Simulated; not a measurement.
C4H6O2 can be A, `CC(=O)CC=O`, or B, `C=CCOC=O`.

Calculated with an electronic-structure code (gas phase, PBE0-D4/def2-TZVP geometries, no zero-point term in ΔE). CCSD(T)/CBS is the MP2 limit (def2-TZVPP, def2-QZVPP) plus CCSD(T) − MP2 in def2-TZVPP, frozen cores. Functionals use def2-TZVPP. One conformer a species, not always the lowest.

(1) Which isomer does CCSD(T)/CBS put lower? Give the gap. (An estimate is asked.)

(2) Give E(B) − E(A) in kcal/mol with HF/def2-TZVPP, CCSD(T)/def2-SVP, PBE-D4, MP2/def2-TZVPP, r2SCAN-D4, PBE0-D4, CCSD/def2-TZVPP. (Best estimate.)

(3) Does the order hold for the free energy at 298.15 K (harmonic terms from PBE0-D4)? (Estimate.)

Largest T1 diagnostic: 0.015.

## Answers

(1) Computed: A, by 6.0 kcal/mol.

(2) Computed: HF/def2-TZVPP 6.3, CCSD(T)/def2-SVP 7.5, PBE-D4 7.5, MP2/def2-TZVPP 6.8, r2SCAN-D4 7.0, PBE0-D4 7.3, CCSD/def2-TZVPP 6.4. None reverses the order clearly.

(3) The program gave: Yes: G(B) − G(A) = +7.8 kcal/mol, for one conformer each. Modes under 60 cm⁻¹, often nearly free rotors, make the harmonic entropy too high.

At CCSD(T), def2-SVP lies +1.6 kcal/mol from the extrapolated value and def2-TZVPP +0.2 kcal/mol. Leaving LDA and LC-ωPBE aside and taking each functional with its dispersion term where it has one, the values, not all of them listed here, spread over 2.6 kcal/mol, from CAM-B3LYP-D4 to revPBE-D4. LDA lies −2.5 kcal/mol from PBE without D4.

Wall times of runs on species here (12 atoms): revPBE-D4/def2-TZVPP single point (2 runs), 1.2 to 1.4 s each; CAM-B3LYP-D4/def2-TZVPP single point (2 runs), 1.9 to 2.2 s each; CCSD(T)/def2-SVP single point (2 runs), 3 to 3.3 s each; PBE0-D4/def2-TZVP vibrational analysis (2 runs), 1.8 to 1.9 min each. They ran on 4 threads of Intel Xeon 6975P-C (where recorded). Some hosts were shared, so the times are rough. The program was a development build.
